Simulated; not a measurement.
`OC(O)F`. The species carries charge 0 and has multiplicity 1.

Cartesian coordinates in Å:
```
O -0.9014 0.5149 -0.5952
C -0.1320 -0.1403 0.3452
O 1.1985 -0.1662 0.0289
F -0.6398 -1.4003 0.3852
H -0.5918 1.4242 -0.6480
H -0.2127 0.2926 1.3477
H 1.2792 -0.5249 -0.8639
```

Task: What are the harmonic wavenumbers in cm⁻¹ at PBE0-D4/def2-TZVP (finite differences of forces, unscaled)? (Estimate.)

Result: the program gave: 259, 382, 516, 563, 662, 1009, 1088, 1167, 1270, 1327, 1411, 1446, 3082, 3808, 3865.

Task: Is this a minimum?

Result: Yes, all 15 modes are real.

Task: Give the ideal-gas thermochemistry at 298.15 K and 1 bar (rigid rotor, harmonic oscillator; point group C1, symmetry number 1).

Result: Zero-point energy 130.7 kJ/mol; H(298) − E = 144.4 kJ/mol; entropy 279.7 J/(mol·K), of which translation 161.1, rotation 99.8, vibration 18.7; G(298) − E = 61.0 kJ/mol.

Task: And at 400, 500, 600, 800 and 1000 K?

Result: 
```tsv
T (K)	H − E (kJ/mol)	S (J/mol/K)	G − E (kJ/mol)
400	151.9	301.0	31.5
500	160.4	320.1	0.4
600	170.0	337.5	-32.5
800	191.4	368.2	-103.2
1000	214.9	394.4	-179.5
```

Wall times of runs on this molecule (7 atoms): PBE0-D4/def2-TZVP relaxation, 15 s; PBE0-D4/def2-TZVP vibrational analysis, 60 s. They ran on 2 threads of Arm Neoverse V1. The hosts were shared, and the program was a development build.
